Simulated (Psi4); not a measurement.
# UCCSD/cc-pVTZ run of CH2BF (SMILES B[C]F)

What is the energy change on altering one bond length of CH2BF at UCCSD/cc-pVTZ? 

The results are computed with Psi4 1.11.

1 further run of the same task is left out (set aside as unsound or not needed).

## 1. The structure to begin with

CH2BF has 5 atoms, charge 0, and is taken as a triplet. As SMILES, `B[C]F`. The shape is that of a GFN2-xTB optimisation.

Bond lengths: B1–C2 1.475 Å, C2–F3 1.312 Å, B1–H4 1.167 Å, B1–H5 1.176 Å. Angles: B1–C2–F3 134.8°, C2–B1–H4 120.2°, C2–B1–H5 118.7°, H4–B1–H5 121.1°.

## 2. The energy at UCCSD/cc-pVTZ

The input, job.dat:

```
memory 1600 MB

molecule geom {
  0 3
  B     -0.505570    -0.250120    -0.120900
  C      0.899880     0.179790    -0.245440
  F      1.716060     0.896670     0.490070
  H     -0.994750    -0.904870    -0.953460
  H     -1.115610     0.078530     0.829720
  symmetry c1
  no_reorient
  no_com
}

set {
  basis           cc-pVTZ
  reference       uhf
  puream          true
  e_convergence   1e-09
  d_convergence   1e-08
  scf_type        pk
  num_frozen_docc 3
  maxiter         200
}

energy('ccsd')
print_variables()
```

The run is started by

```sh
$ psi4 -i job.dat -o job.out -n 1
```

job.out:

```text
[...]
  Running in c1 symmetry.
[...]
  Nuclear repulsion =   52.288590755572180
[...]
  Multiplicity = 3
[...]
  Nalpha       = 12
  Nbeta        = 10
[...]
    Number of basis functions: 118
[...]
   @UHF iter   1:  -163.03059453954381   -9.27550e-01   2.42881e-03 DIIS/ADIIS
[...]
   @UHF iter  14:  -163.10466160687912   -6.53699e-12   6.21084e-09 DIIS
[...]
   @S^2 Observed:                2.011981495E+00
[...]
    Orbital Energies [Eh]
    ---------------------
    Alpha Occupied:
       1A    -26.350215     2A    -11.351119     3A     -7.613682
       4A     -1.677642     5A     -0.981883     6A     -0.794240
       7A     -0.750485     8A     -0.739187     9A     -0.615194
      10A     -0.535920    11A     -0.429227    12A     -0.418375
    Alpha Virtual:
      13A      0.101479    14A      0.170540    15A      0.219012
      16A      0.228186    17A      0.242986    18A      0.274623
      19A      0.319212    20A      0.358570    21A      0.447477
      22A      0.458339    23A      0.491840    24A      0.502406
      25A      0.545009    26A      0.571663    27A      0.654063
[...]
  @UHF Final Energy:  -163.10466160687912
   => Energetics <=
    Nuclear Repulsion Energy =             52.2885907555721801
    One-Electron Energy =                -327.5497562580311524
    Two-Electron Energy =                 112.1565038955798599
    Total Energy =                       -163.1046616068791195
  UHF NO Occupations:
  HONO-2 :   10  A 1.9961420
  HONO-1 :   11  A 1.0000000
[...]
 Multipole Moments:
 ------------------------------------------------------------------------------------
     Multipole            Electronic (a.u.)      Nuclear  (a.u.)        Total (a.u.)
 ------------------------------------------------------------------------------------
 L = 1.  Multiply by 2.5417464519 to convert [e a0] to [Debye]
 Dipole X            :        -30.8079302           30.6241646           -0.1837656
 Dipole Y            :        -13.4934841           13.3638219           -0.1296622
 Dipole Z            :         -4.2870890            4.1758223           -0.1112667
 Magnitude           :                                                    0.2509230
[...]
      * MP2 total energy                      = -163.559753900203077
[...]
      * CCSD total energy                     = -163.586826396128572
[...]
```

It took 2 min on 1 thread of Intel Xeon 6975P-C (Granite Rapids), shared host; peak memory 1.5 GiB.

## 3. The distorted shape at the same level

The input, calc.inp:

```
memory 1600 mb

molecule m {
  0 3
  B     -0.49320151     0.14596434     0.55815329
  C      2.16271407     0.95837649     0.32280680
  F      3.70507074     2.31308336     1.71271926
  H     -1.87980506    -1.70995648    -1.80177827
  H     -1.64601004     0.76702283     2.35456474
  units bohr
  symmetry c1
  no_reorient
  no_com
}

set globals {
  reference       uhf
  puream          true
  e_convergence   1e-09
  d_convergence   1e-08
  scf_type        pk
  num_frozen_docc 3
  maxiter         200
}

energy("ccsd/cc-pVTZ")
print_variables()
```

The run is started by

```sh
$ psi4 -i calc.inp -o calc.out -n 1
```

calc.out:

```text
[...]
  Running in c1 symmetry.
[...]
  Nuclear repulsion =   51.057608216785596
[...]
  Multiplicity = 3
[...]
  Nalpha       = 12
  Nbeta        = 10
[...]
    Number of basis functions: 118
[...]
   @UHF iter   1:  -162.96505091434261   -1.00379e+00   2.19983e-03 ADIIS/DIIS
[...]
   @UHF iter  17:  -163.03497140613297   -7.50333e-12   6.50776e-09 DIIS
[...]
   @S^2 Observed:                2.016602356E+00
[...]
    Orbital Energies [Eh]
    ---------------------
    Alpha Occupied:
       1A    -26.363820     2A    -11.368043     3A     -7.676193
       4A     -1.690166     5A     -0.996552     6A     -0.804537
       7A     -0.762740     8A     -0.746381     9A     -0.619552
      10A     -0.470026    11A     -0.433231    12A     -0.411435
    Alpha Virtual:
      13A      0.092962    14A      0.127146    15A      0.171764
      16A      0.219071    17A      0.249545    18A      0.305900
      19A      0.306913    20A      0.355249    21A      0.437983
      22A      0.452046    23A      0.458993    24A      0.484166
      25A      0.523746    26A      0.546773    27A      0.617938
[...]
  @UHF Final Energy:  -163.03497140613297
   => Energetics <=
    Nuclear Repulsion Energy =             51.0576082167855958
    One-Electron Energy =                -324.8060549993934956
    Two-Electron Energy =                 110.7134753764749462
    Total Energy =                       -163.0349714061329678
  UHF NO Occupations:
  HONO-2 :   10  A 1.9948503
  HONO-1 :   11  A 1.0000000
[...]
 Multipole Moments:
 ------------------------------------------------------------------------------------
     Multipole            Electronic (a.u.)      Nuclear  (a.u.)        Total (a.u.)
 ------------------------------------------------------------------------------------
 L = 1.  Multiply by 2.5417464519 to convert [e a0] to [Debye]
 Dipole X            :        -40.3148605           40.3300984            0.0152379
 Dipole Y            :        -26.2596444           26.3548972            0.0952529
 Dipole Z            :        -20.5391193           20.6948671            0.1557477
 Magnitude           :                                                    0.1832011
[...]
      * MP2 total energy                      = -163.492186610617125
[...]
      * CCSD total energy                     = -163.523036096858675
[...]
```

Run time: 2.2 min. Hardware: 1 thread of Intel Xeon 6975P-C (Granite Rapids), shared host; peak memory 1.5 GiB.

## 4. Summary of results

At UCCSD/cc-pVTZ, 3 core orbitals frozen:

| quantity | value |
| --- | --- |
| first shape: total energy | -163.58683 Eh |
| first shape: HOMO energy (Hartree–Fock orbitals) (highest over α and β) | -11.38 eV |
| first shape: LUMO energy (Hartree–Fock orbitals) (lowest over α and β) | 0.75 eV |
| first shape: correlation energy (3 core orbitals frozen) | -482.2 mEh |
| first shape: ⟨S²⟩ of the reference determinant | 2.012 |
| first shape: T1 diagnostic | 0.031 |
| distorted shape: total energy | -163.52304 Eh |
| distorted shape: HOMO energy (Hartree–Fock orbitals) (highest over α and β) | -11.20 eV |
| distorted shape: LUMO energy (Hartree–Fock orbitals) (lowest over α and β) | 0.46 eV |
| distorted shape: correlation energy (3 core orbitals frozen) | -488.1 mEh |
| distorted shape: ⟨S²⟩ of the reference determinant | 2.017 |
| distorted shape: T1 diagnostic | 0.034 |
| energy change with the B1–H4 bond stretched from 1.167 to 1.750 Å | 1.736 eV |

With the B1–H4 bond stretched from 1.167 to 1.750 Å the energy rises by 1.74 eV (40 kcal/mol). The first shape isn't relaxed at this level, so the change isn't measured from a minimum.
